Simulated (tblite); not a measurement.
# C3H2ClF (SMILES FC1=CC1Cl): GFN1-xTB

Aim: the vertical singlet–triplet gap of C3H2ClF at GFN1-xTB, from 2 runs. 

The calculation is run with tblite 0.8.0.

19 further runs of the same task are left out: 19 set aside as unsound or not needed.

### 1 Starting point

C3H2ClF has 7 atoms, charge 0, and is taken as a singlet. SMILES: `FC1=CC1Cl`. Geometry: relaxed at PBE0-D4/def2-TZVP.

Bond lengths: F1–C2 1.299 Å, C2–C3 1.288 Å, C2–C4 1.439 Å, C3–C4 1.503 Å, C4–Cl5 1.797 Å, C3–H6 1.075 Å, C4–H7 1.086 Å. Some angles: F1–C2–C3 149.0°, F1–C2–C4 144.3°, C3–C2–C4 66.6°, C2–C3–C4 61.5°, C2–C4–C3 51.9°, C2–C4–Cl5 120.4°, C3–C4–Cl5 119.9°, C2–C3–H6 154.3°, C4–C3–H6 144.1°, C2–C4–H7 124.6°.

### 2 Energy and forces at GFN1-xTB

Input file run.py:

```python
import json
import numpy as np
from tblite.interface import Calculator

symbols = ["F", "C", "C", "C", "Cl", "H", "H"]
numbers = np.array([9, 6, 6, 6, 17, 1, 1])
positions = np.array([  # bohr
    [0.786126, -3.958031, -0.631924],
    [0.481502, -1.608913, 0.013039],
    [0.292341, 0.062928, 1.771051],
    [0.001323, 0.895919, -0.928989],
    [-3.068159, 1.723430, -2.121973],
    [0.234137, 0.691073, 3.702540],
    [1.388571, 2.065093, -1.890104],
])

calc = Calculator("GFN1-xTB", numbers, positions, charge=0, uhf=0)
calc.set("accuracy", 0.1)
calc.add("spin-polarization", 1.0)
wfn = calc.singlepoint()

print(f"Total energy: {wfn.get('energy') * 627.5095:.8f} kcal/mol")
eps = np.atleast_2d(wfn.get("orbital-energies")) * 27.211386
occ = np.atleast_2d(wfn.get("orbital-occupations"))
filled = occ.sum(axis=0) if eps.shape[0] == 1 else occ[0]
homo = np.nonzero(filled > 0.5)[0].max()
print("  MO   occupation   energy/eV")
for i in range(max(0, homo - 4), min(eps.shape[1], homo + 5)):
    print(f"{i + 1:4d} {filled[i]:10.4f} {eps[0, i]:12.4f}")
mu = wfn.get("dipole") * 2.541746
print(f"|mu|: {np.linalg.norm(mu):.4f} D, components " + " ".join(f"{c:.4f}" for c in mu))
q = wfn.get("charges")
g = wfn.get("gradient")
print("atom     charge      dE/dx        dE/dy        dE/dz   (Eh/bohr)")
for i, s in enumerate(symbols):
    print(f"{s:<2}{i + 1:<3} {q[i]:9.4f} {g[i, 0]:12.7f} {g[i, 1]:12.7f} {g[i, 2]:12.7f}")
print(f"gradient norm {np.linalg.norm(g):.6f} Eh/bohr")
out = {k: np.asarray(wfn.get(k)).tolist() for k in ("energy", "gradient", "charges", "dipole", "orbital-energies", "orbital-occupations")}
out.update(symbols=symbols, positions=(positions * 0.529177210903).tolist())
json.dump(out, open("results.json", "w"))
```

Launch:

```bash
$ python run.py
```

The log of the run:

```text
------------------------------------------------------------
  cycle        total energy    energy error   density error
------------------------------------------------------------
      1     -16.64972048460  -1.6800930E+01   4.4217379E-01
      2     -16.70174105574  -5.2020571E-02   2.5958508E-01
      3     -16.69971294033   2.0281154E-03   7.4211306E-02
      4     -16.70307963027  -3.3666899E-03   1.4592096E-02
      5     -16.70357391399  -4.9428373E-04   1.8649867E-03
      6     -16.70357769439  -3.7803913E-06   7.7785526E-04
      7     -16.70357815903  -4.6464610E-07   4.7844279E-05
      8     -16.70357816270  -3.6666279E-09   2.8134808E-05
      9     -16.70357816448  -1.7864430E-09   4.3076673E-06
     10     -16.70357816453  -4.8014925E-11   1.7344363E-06
------------------------------------------------------------

 total:                                   0.005 sec
Total energy: -10481.65398224 kcal/mol
  MO   occupation   energy/eV
  10     1.0000     -14.3257
  11     1.0000     -13.9339
  12     1.0000     -12.5615
  13     1.0000     -12.4310
  14     1.0000     -12.2537
  15     0.0000      -7.2239
  16     0.0000      -5.5964
  17     0.0000      -3.5766
  18     0.0000      -3.1613
|mu|: 2.2452 D, components 1.7424 0.3966 1.3593
atom     charge      dE/dx        dE/dy        dE/dz   (Eh/bohr)
F 1     -0.1975   -0.0007221    0.0038755    0.0009122
C 2      0.2735   -0.0032442    0.0213391    0.0066805
C 3     -0.0913    0.0017106   -0.0152724   -0.0172228
C 4      0.0710    0.0074443   -0.0172314    0.0097285
Cl5     -0.1790   -0.0030493    0.0023103   -0.0027378
H 6      0.0818   -0.0001383    0.0028476    0.0040786
H 7      0.0415   -0.0020010    0.0021313   -0.0014392
gradient norm 0.039550 Eh/bohr
```

It took 0.19 s on 1 thread of Intel Xeon at 2.70GHz, shared host.

### 3 The triplet

Input file xtb_job.py:

```python
import json
import numpy as np
from ase import Atom, Atoms
from tblite.ase import TBLite
from ase.units import kcal, mol as mol_
from ase.units import Debye

system = Atoms([
    Atom("F", (0.416000, -2.094500, -0.334400)),
    Atom("C", (0.254800, -0.851400, 0.006900)),
    Atom("C", (0.154700, 0.033300, 0.937200)),
    Atom("C", (0.000700, 0.474100, -0.491600)),
    Atom("Cl", (-1.623600, 0.912000, -1.122900)),
    Atom("H", (0.123900, 0.365700, 1.959300)),
    Atom("H", (0.734800, 1.092800, -1.000200)),
])
start = system.get_positions()

system.calc = TBLite(
    method="GFN1-xTB",
    charge=0,
    multiplicity=3,
    accuracy=0.1,
    spin_polarization=1.0,
    verbosity=0,
)
print(f"Potential energy: {system.get_potential_energy() / (kcal / mol_):.6f} kcal/mol")
print(f"Dipole: {np.linalg.norm(system.get_dipole_moment()) / Debye:.4f} D")
for a, q in zip(system, system.get_charges()):
    print(f"{a.symbol}{a.index + 1} {q:+.4f}")
print("Forces (eV/angstrom):")
for a, F in zip(system, system.get_forces()):
    print(f"{a.symbol:<2} {F[0]:11.6f} {F[1]:11.6f} {F[2]:11.6f}")
json.dump(dict(energy=system.get_potential_energy(), forces=system.get_forces().tolist(), dipole=system.get_dipole_moment().tolist(), charges=system.get_charges().tolist(),
               symbols=system.get_chemical_symbols(), start=start.tolist(), final=system.positions.tolist()), open("results.json", "w"))
```

Launch:

```bash
$ python xtb_job.py
```

The log of the run:

```text
Potential energy: -10369.522178 kcal/mol
Dipole: 1.7998 D
F1 -0.1926
C2 +0.2012
C3 -0.1002
C4 +0.0554
Cl5 -0.1116
H6 +0.0723
H7 +0.0755
Forces (eV/angstrom):
F    -0.007513   -1.482051   -0.350838
C     1.217162   -6.576738   -9.173283
C    -1.017192    9.109088    9.003428
C    -0.253747   -0.882457    0.472101
Cl    0.099823    0.043482    0.131789
H    -0.115688   -0.111180   -0.215516
H     0.077154   -0.100144    0.132319
```

Wall time 0.21 s (1 thread of Intel Xeon at 2.70GHz, shared host).

### 4 What came out

Level: GFN1-xTB.

| quantity | value |
| --- | --- |
| singlet: total energy | -16.70358 Eh |
| singlet: dipole moment | 2.25 D |
| singlet: HOMO energy | -12.25 eV |
| singlet: LUMO energy | -7.22 eV |
| singlet: HOMO–LUMO gap | 5.03 eV |
| singlet: largest force on an atom | 1.187 eV/Å |
| triplet: total energy | -16.52489 Eh |
| triplet: dipole moment | 1.80 D |
| triplet: largest force on an atom | 12.848 eV/Å |
| vertical energy of the triplet above the singlet | 4.862 eV |

At this shape the triplet lies 4.86 eV (469 kJ/mol) above the singlet. The largest force (singlet) is 1.19 eV/Å: the shape isn't a stationary point for this species at this level. Mulliken charges (triplet) run from -0.19 on F1 to +0.20 on C2.
